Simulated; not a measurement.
Cost and difference from CCSD(T) for NH3 (multiplicity 1, 49 basis functions): one start relaxed (with any descent from a saddle) and its vibrations computed at each level with the program in def2-TZVP; correlated levels with the program's default frozen cores. Costs are ratios of processor time on one shared machine, given to one figure, and levels within a factor of 2 count as equal; they include the program's searches for a lower electronic state, finite-difference vibrations and, for the cheapest levels, a share of start-up time. The cheapest run took about 4 core-seconds; the ratios of the correlated levels grow steeply with the size of the molecule.

End geometry at CCSD(T) (restricted):

```xyz
4

N      0.0000     0.0000    -0.1483
H      0.9406     0.0000     0.2350
H     -0.4703     0.8146     0.2350
H     -0.4703    -0.8146     0.2350
```
Charge 0, spin multiplicity 1.

```tsv
level	relative cost	geometry steps	largest bond-length difference (Å)	mean absolute wavenumber difference, modes matched by rank (cm⁻¹)
HF	1	9	0.017	152
MP2	2	9	0.003	33
CAM-B3LYP	3	9	0.004	42
CCSD(T)	9	9	zero by definition	zero by definition
```

CCSD(T) costs about 9 times the cheapest level here. Below it, the mean wavenumber difference runs from 33 cm⁻¹ (MP2) to 152 cm⁻¹ (HF).

CCSD(T) is a level with limits of its own, so these are differences from it and not errors.
